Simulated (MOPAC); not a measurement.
# C3H7FN+ (SMILES [NH3+]C/C=C/F): an attempt with MOPAC

Wanted: the vertical excitations of C3H7FN+.

The results are computed with MOPAC 23.2.5.

### 1 The structure to begin with

The species is C3H7FN+ (12 atoms), meant as a singlet with charge +1. SMILES: `[NH3+]C/C=C/F`. The coordinates come from a GFN2-xTB relaxation. This is one conformer, not always the lowest.

Bond lengths: N1–C2 1.507 Å, C2–C3 1.491 Å, C3–C4 1.326 Å, C4–F5 1.316 Å, N1–H6 1.028 Å, N1–H7 1.029 Å, N1–H8 1.030 Å, C2–H9 1.093 Å, C2–H10 1.091 Å, C3–H11 1.081 Å, C4–H12 1.083 Å. Some angles: N1–C2–C3 109.9°, C2–C3–C4 123.2°, C3–C4–F5 121.3°, N1–C2–H9 107.7°, N1–C2–H10 108.6°, C3–C2–H9 110.5°, C3–C2–H10 110.9°, C2–N1–H6 111.3°, C2–N1–H7 110.1°, C2–N1–H8 109.7°.

### 2 The job

The input, mol.mop:

```
ITRY=54 SINGLET C.I.=(28,1) MECI 1SCF CHARGE=1 RM1 AUX(PRECISION=6) T=10M THREADS=1
RM1 excited

N     -0.942710 +1     0.861210 +1     0.981770 +1
C      0.328200 +1     0.103410 +1     0.698130 +1
C      0.139000 +1    -0.779670 +1    -0.487810 +1
C      0.842750 +1    -0.656260 +1    -1.604620 +1
F      0.653260 +1    -1.466760 +1    -2.624280 +1
H     -0.848940 +1     1.446880 +1     1.821890 +1
H     -1.181460 +1     1.462000 +1     0.181050 +1
H     -1.717380 +1     0.198110 +1     1.124140 +1
H      0.564790 +1    -0.490600 +1     1.584020 +1
H      1.130310 +1     0.821890 +1     0.525070 +1
H     -0.584580 +1    -1.578130 +1    -0.406890 +1
H      1.616750 +1     0.077910 +1    -1.792470 +1
```

Started as:

```bash
mopac mol.mop
```

mol.out:

```text
MOPAC v23.2.5
RM1 CALCULATION RESULTS

 *  RM1        - The RM1 Hamiltonian to be used
 *  SINGLET    - SPIN STATE DEFINED AS A SINGLET
 *
 *
 *
 *                 CHARGE ON SYSTEM = +1
 *
 *
 *
 *  C.I.=(N,M) - 1 DOUBLY FILLED LEVELS USED IN A C.I. INVOLVING 28 M.O.'S
 *  1SCF       - DO 1 SCF AND THEN STOP
 *  THREADS=1  - MULTI-THREADING NOT USED
 *  ITRY=      - DO A MAXIMUM OF    54 ITERATIONS FOR SCF
 *  AUX        - OUTPUT AUXILIARY INFORMATION
 *  MECI       - M.E.C.I. WORKING TO BE PRINTED
ITRY=54 SINGLET C.I.=(28,1) MECI 1SCF CHARGE=1 RM1 AUX(PRECISION=6) T=10M THREADS=1
 RM1 excited

   ATOM   CHEMICAL          X               Y               Z
  NUMBER   SYMBOL      (ANGSTROMS)     (ANGSTROMS)     (ANGSTROMS)

     1       N         -0.94271000  *   0.86121000  *   0.98177000  *
     2       C          0.32820000  *   0.10341000  *   0.69813000  *
     3       C          0.13900000  *  -0.77967000  *  -0.48781000  *
     4       C          0.84275000  *  -0.65626000  *  -1.60462000  *
     5       F          0.65326000  *  -1.46676000  *  -2.62428000  *
     6       H         -0.84894000  *   1.44688000  *   1.82189000  *
     7       H         -1.18146000  *   1.46200000  *   0.18105000  *
     8       H         -1.71738000  *   0.19811000  *   1.12414000  *
     9       H          0.56479000  *  -0.49060000  *   1.58402000  *
    10       H          1.13031000  *   0.82189000  *   0.52507000  *
    11       H         -0.58458000  *  -1.57813000  *  -0.40689000  *
    12       H          1.61675000  *   0.07791000  *  -1.79247000  *

          CARTESIAN COORDINATES

    NO.       ATOM           X           Y           Z

     1         N         -0.9427      0.8612      0.9818
     2         C          0.3282      0.1034      0.6981
     3         C          0.1390     -0.7797     -0.4878
     4         C          0.8428     -0.6563     -1.6046
     5         F          0.6533     -1.4668     -2.6243
     6         H         -0.8489      1.4469      1.8219
     7         H         -1.1815      1.4620      0.1810
     8         H         -1.7174      0.1981      1.1241
     9         H          0.5648     -0.4906      1.5840
    10         H          1.1303      0.8219      0.5251
    11         H         -0.5846     -1.5781     -0.4069
    12         H          1.6168      0.0779     -1.7925

           Empirical Formula: C3 H7 N F  =    12 atoms

      MOLECULAR POINT GROUP   :   C1

 SINGLET STATE CALCULATION

      RHF CALCULATION, NO. OF DOUBLY OCCUPIED LEVELS = 15

          Number of doubly-occupied levels requested in C.I.: 1
          Total number of M.O.s requested in C.I.:           28
          Calculated number of empty M.O.s requested in C.I.:27
          Index of highest M.O. requested in C.I.:           42
          Number of M.O.s in system:                         27

          NUMBER OF M.O.s REQUESTED IN C.I. IS GREATER THAN THE NUMBER OF ORBITALS

 *                                                                            *
 *     Error and normal termination messages reported in this calculation     *
 *                                                                            *
 * NUMBER OF M.O.s REQUESTED IN C.I. IS GREATER THAN THE NUMBER OF ORBITALS   *
 * JOB ENDED NORMALLY                                                         *
 *                                                                            *

 TOTAL JOB TIME:             0.00 SECONDS

 == MOPAC DONE ==
```

It took 0.04 s on 1 thread of Arm Neoverse N1, shared host.

### 3 Diagnosis

The input was rejected.

The cause is that the space asked for is larger than the program or the molecule allows.
